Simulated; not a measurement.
Compare A (`CC(Cl)CF`) with its isomer B (`CC(C)(F)Cl`).

Program: an electronic-structure code. Geometries: PBE0-D4/def2-TZVP. ΔE: electronic, gas phase. CCSD(T)/CBS is the MP2 limit (def2-TZVPP, def2-QZVPP) plus CCSD(T) − MP2 in def2-TZVPP, frozen cores. DFT in def2-TZVPP. Each species was taken in one conformer, which may not be the lowest.

Q: Which isomer does CCSD(T)/CBS put lower? Give the gap. (Best estimate.)

A: The calculation gave: B, by 6.1 kcal/mol.

Q: Give E(B) − E(A) in kcal/mol with HF/def2-TZVPP, B2PLYP, MP2/def2-TZVPP, BLYP-D4, PBE-D4, ωB97M-V, r2SCAN-D4. (An estimate is asked.)

A: The calculation gave: HF/def2-TZVPP -4.5, B2PLYP -6.0, MP2/def2-TZVPP -6.3, BLYP-D4 -6.4, PBE-D4 -6.8, ωB97M-V -6.8, r2SCAN-D4 -7.7. None reverses the order clearly.

Q: Does the order hold for the free energy at 298.15 K (harmonic terms from PBE0-D4)? (Estimate.)

A: the program gave: Yes: G(B) − G(A) = -6.7 kcal/mol, for one conformer each.

Largest T1 diagnostic: 0.010.

In def2-TZVPP, CCSD(T) changes the Hartree–Fock value by −1.4 kcal/mol (the triples alone add −0.4 kcal/mol) and MP2 changes it by −1.7 kcal/mol. Leaving LDA and LC-ωPBE aside and taking each functional with its dispersion term where it has one, the values, not all of them listed here, spread over 2.0 kcal/mol, from r2SCAN-D4 to BHLYP-D4. LDA lies −1.6 kcal/mol from PBE without D4.

Wall times of runs on species here (11 atoms): BLYP-D4/def2-TZVPP single point (2 runs), 2 to 3.2 s each; BHLYP-D4/def2-TZVPP single point (2 runs), 3 to 4.8 s each; wB97M-V/def2-TZVPP single point (2 runs), 11 to 18 s each; CCSD(T)/def2-TZVPP single point (2 runs), 2.8 to 4.3 min each. They ran on 4 threads of Arm Neoverse N1 or Arm Neoverse V1. The hosts were shared with other jobs. The program was a development build.
